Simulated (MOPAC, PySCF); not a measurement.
C₂H₄O₂, SMILES `CC(=O)O` (O–C–O–H torsion 0°), neutral singlet in the gas phase. 

Z-matrix (Å, degrees):
```
C
O 1 1.2025
O 1 1.3558 2 122.39
H 3 0.9701 1 106.85 2 -0.02
C 1 1.5013 2 126.09 3 179.94
H 5 1.0858 1 109.57 2 0.03
H 5 1.0908 6 110.13 1 -120.88
H 5 1.0908 6 110.13 7 -118.23
```
Charge 0, spin multiplicity 1.

All levels are single points at this geometry (B3LYP-D3(BJ)/def2-TZVP); Pople sets use spherical d functions. Orbital energies aren't observables, and empty levels follow the basis.

AM1 in MOPAC gives HOMO (eV) = -11.64.

Estimate the HOMO (eV) from each of these levels: B3LYP-D3(BJ)/def2-TZVP in PySCF; M06-2X/def2-TZVP in PySCF; PBE-D3(BJ)/def2-TZVP in PySCF; HF/3-21G in PySCF; HF/STO-3G in PySCF.


```json
[
 {"level": "B3LYP-D3(BJ)/def2-TZVP in PySCF", "HOMO (eV)": "-7.89"},
 {"level": "M06-2X/def2-TZVP in PySCF", "HOMO (eV)": "-9.88"},
 {"level": "PBE-D3(BJ)/def2-TZVP in PySCF", "HOMO (eV)": "-6.44"},
 {"level": "HF/3-21G in PySCF", "HOMO (eV)": "-12.06"},
 {"level": "HF/STO-3G in PySCF", "HOMO (eV)": "-9.36"}
]
```
